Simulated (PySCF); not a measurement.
A PySCF script (with the pyscf-properties extension) for the NMR shieldings of `C(=C)SCC`, C$_{4}$H$_{8}$S, on a PBE0-D3(BJ)/def2-TZVP geometry:

```python
import basis_set_exchange as bse
import numpy as np
from pyscf import gto, dft
from pyscf.prop import nmr

atoms = """
C     1.748394    0.829045    0.179108
C     1.563316   -0.310669    0.839239
S     0.327319   -1.515690    0.654640
C    -0.745175   -0.820226   -0.615241
C    -1.669985    0.272947   -0.114620
H     1.087009    1.174032   -0.605331
H     2.597116    1.457395    0.418077
H     2.259636   -0.601441    1.621120
H    -0.117061   -0.480649   -1.442868
H    -1.317603   -1.674788   -0.983029
H    -2.284040    0.656631   -0.934193
H    -1.109121    1.106294    0.309806
H    -2.334990   -0.111090    0.660360
"""
names = dict.fromkeys(["C", "S", "H"], "pcSseg-2")
basis = {el: gto.basis.parse(bse.get_basis(n, elements=[el], fmt="nwchem")) for el, n in names.items()}
mol = gto.M(atom=atoms, basis=basis, charge=0, verbose=0)
mf = dft.RKS(mol, xc="PBE0")
mf.grids.level = 2
mf.grids.alignment = dft.numint.BLKSIZE   # the property module wants whole blocks of grid points
mf.conv_tol = 1e-9
mf.kernel()

calc = nmr.RKS(mf)   # GIAO
C = mf.mo_coeff
Co = C[:, mf.mo_occ > 0]
resp = mf.gen_response(singlet=True, hermi=2)
def vind(x):   # induced exchange potential for any number of trial vectors
    d = np.einsum("pi,xij,qj->xpq", C, 2 * x.reshape(-1, C.shape[1], Co.shape[1]), Co, optimize=True)
    return np.einsum("xpq,pi,qj->xij", resp(d - d.transpose(0, 2, 1)), C, Co, optimize=True).ravel()
mo1, _ = nmr.rhf.solve_mo1(calc, with_cphf=vind)
sigma = calc.kernel(mo1)
for i, s in enumerate(sigma):   # ppm
    w = np.linalg.eigvalsh((s + s.T) / 2)
    print("%2d %-2s iso %8.1f  s11 %8.1f  s22 %8.1f  s33 %8.1f" % (i, mol.atom_pure_symbol(i), w.mean(), *w))
```

**Question.** Give the expected output.

**Answer.** 
```
 0 C  iso     74.7  s11    -34.9  s22     81.8  s33    177.3
 1 C  iso     39.8  s11    -81.4  s22     50.0  s33    150.8
 2 S  iso    427.3  s11    277.4  s22    429.7  s33    574.8
 3 C  iso    158.0  s11    137.9  s22    163.3  s33    172.9
 4 C  iso    171.7  s11    149.8  s22    177.6  s33    187.7
 5 H  iso     26.5  s11     23.4  s22     24.8  s33     31.3
 6 H  iso     26.2  s11     23.5  s22     25.0  s33     30.1
 7 H  iso     24.8  s11     22.1  s22     24.7  s33     27.6
 8 H  iso     28.4  s11     24.2  s22     27.3  s33     33.8
 9 H  iso     29.1  s11     22.9  s22     28.1  s33     36.1
10 H  iso     30.4  s11     25.7  s22     27.5  s33     38.1
11 H  iso     29.8  s11     24.4  s22     30.6  s33     34.5
12 H  iso     30.6  s11     26.4  s22     28.4  s33     36.9
```

These numbers come from an equivalent density-fitted implementation of the same equations, which agrees with the script to about 0.01 ppm for H and up to a few tenths of a ppm for heavy atoms, so last digits may differ.

**Question.** Turn these shieldings into chemical shifts. Shifts are taken against calculated references (same method and geometry level): ¹³C (σref 186.03), ¹H (σref 31.52) against TMS; ³³S (σref 512.98) against CS2.

**Answer.** Averaging equivalent atoms: C 1: 146.2; C 0: 111.3; C 3: 28.0; C 4: 14.4; S 2: 86; H 7: 6.72; H 6: 5.34; H 5: 5.04; H 8/9: 2.77; H 10/11/12: 1.25 ppm. 

Size and cost of the density-fitted run: 299 basis functions, 28 s wall time on 1 thread of an Intel Xeon 6975P-C, shared host; peak memory 1.4 GiB.
